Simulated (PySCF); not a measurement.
One of the candidates below gave these computed data.

- 13C NMR: chemical shifts (computed TMS as zero) by class: 159.8 (1 C), 151.3 (1 C), 146.8 (1 C), 124.6 (1 C), 117.0 (1 C) ppm [GIAO PBE0/pcSseg-1]
- Dipole: 2.74 D [PBE0/pcSseg-1]
- Rotational structure: rotational constants A, B, C: 5.292, 1.639, 1.252 GHz [PBE0-D3(BJ)/def2-SVP]
- 1H NMR: chemical shifts (computed TMS as zero) by class: 7.58 (1 H), 7.33 (1 H), 6.64 (1 H), 5.53 (1 H) ppm [GIAO PBE0/pcSseg-1]
- Couplings: largest of the computed one-bond spin–spin couplings (means over like bonds): 13C–1H +213.0, 13C–1H +188.9, 13C–1H +186.6, 13C–13C +104.5, 17O–1H -78.3, 13C–13C +74.4, 13C–13C +71.9, 13C–13C +56.3 Hz [B3LYP/pcJ-1, spin–dipole term left out]
- NMR, other nuclei: isotropic shieldings of nuclei other than C and H, by class: -73 (1 O), 21 (1 O), 137 (1 O) ppm [GIAO PBE0/pcSseg-1]

The electronic properties come from PySCF, for the isolated species, density fitting. Levels stand in brackets. The structure is a single PBE0-D3(BJ)/def2-SVP conformer in the gas phase; no vibrational or solvent corrections. NMR classes are plain means over equivalent atoms (diastereotopic ones count apart unless rotation or inversion swaps them), as if these changed places fast.

Task: Which candidate is it?
A. `O=C(O)c1ccco1`
B. `O=Cc1ccsc1`
C. `OCc1ccco1`
D. `O=C(O)CC(=O)O`

Result: A. It is `O=C(O)c1ccco1`. Numbering: `[O:1]=[C:2]([OH:3])[c:4]1[cH:5][cH:6][cH:7][o:8]1`. Its formula, C5H4O3, gives 4 degrees of unsaturation: 1 ring and 3 π bonds in the structure found (Kekulé form). 5 carbons fall into 5 classes; from least to most shielded: carboxylic acid carbon [C2] (159.8 ppm), aromatic CH next to a ring oxygen [C7] (151.3 ppm), substituted aromatic carbon [C4] (146.8 ppm), aromatic CH carbon [C5] (124.6 ppm), aromatic CH carbon [C6] (117.0 ppm). Hydrogen classes from least to most shielded: 1 H on an aromatic CH next to a ring oxygen, C7 (7.58 ppm), 1 H on an aromatic CH carbon, C5 (7.33 ppm), 1 H on an aromatic CH carbon, C6 (6.64 ppm), 1 H on an acid hydroxyl oxygen, O3 (5.53 ppm). The other shieldings belong to: -73 ppm, acid carbonyl oxygen [O1]; 21 ppm, furan-type oxygen [O8]; 137 ppm, acid hydroxyl oxygen [O3]. The couplings run between: +213.0 Hz, aromatic CH next to a ring oxygen [C7] and its hydrogen; +188.9 Hz, aromatic CH carbon [C5] and its hydrogen; +186.6 Hz, aromatic CH carbon [C6] and its hydrogen; +104.5 Hz, carboxylic acid carbon [C2] and substituted aromatic carbon [C4]; -78.3 Hz, acid hydroxyl oxygen [O3] and its hydrogen; +74.4 Hz, substituted aromatic carbon [C4] and aromatic CH carbon [C5]; +71.9 Hz, aromatic CH carbon [C6] and aromatic CH next to a ring oxygen [C7]; +56.3 Hz, aromatic CH carbon [C5] and aromatic CH carbon [C6]. The optimised geometry has point group Cs and is an asymmetric top.

The others, at the same levels:
- `O=Cc1ccsc1` fails: its computed 13C shifts are 185.7 (1 C), 148.4 (1 C), 144.3 (1 C), 134.3 (1 C), 131.4 (1 C) ppm, 1H shifts are 9.89 (1 H), 7.88 (1 H), 7.64 (1 H), 7.19 (1 H) ppm and rotational constant A is 6.833 GHz (against 5.292 GHz).
- `O=C(O)CC(=O)O` fails: it has 3 carbons where the 13C data count 5; its computed 13C shifts are 170.7 (2 C), 38.0 (1 C) ppm, 1H shifts are 5.81 (2 H), 3.24 (2 H) ppm and rotational constant A is 5.810 GHz (against 5.292 GHz).
- `OCc1ccco1` fails: it has 6 hydrogens where the 1H data count 4; its computed 13C shifts are 159.2 (1 C), 145.9 (1 C), 116.2 (1 C), 111.7 (1 C), 60.1 (1 C) ppm, 1H shifts are 7.37 (1 H), 6.47 (1 H), 6.31 (1 H), 4.55 (2 H), 0.55 (1 H) ppm and rotational constant A is 7.105 GHz (against 5.292 GHz).

Each candidate is one conformer, not necessarily the lowest. Dipoles, sizes and rotational constants follow the conformer. The torsions of the flexible species, by atom-mapped SMILES:
- `[O:1]=[C:2]([OH:3])[c:4]1[cH:5][cH:6][cH:7][o:8]1`: O1–C2–C4–C5 -179°, H–O3–C2–O1 0°
- `[O:1]=[CH:2][c:3]1[cH:4][cH:5][s:6][cH:7]1`: O1–C2–C3–C4 0°
- `[O:1]=[C:2]([OH:3])[CH2:4][C:5](=[O:6])[OH:7]`: O1–C2–C4–C5 53°, C2–C4–C5–O6 39°, H–O3–C2–O1 0°, H–O7–C5–C4 -178°
- `[OH:1][CH2:2][c:3]1[cH:4][cH:5][cH:6][o:7]1`: O1–C2–C3–C4 -121°, H–O1–C2–C3 -54°

Wall time of the runs: PBE0/pcSseg-1 NMR shielding (4 runs, 11 to 13 atoms), 9.2 to 12 s each; B3LYP/pcJ-1 indirect spin-spin coupling (12 atoms), 22 s; PBE0-D3(BJ)/def2-SVP geometry optimisation (4 runs, 11 to 13 atoms), 36 to 55 s each. They ran on one thread (processor not recorded). This isn't a like-for-like benchmark.
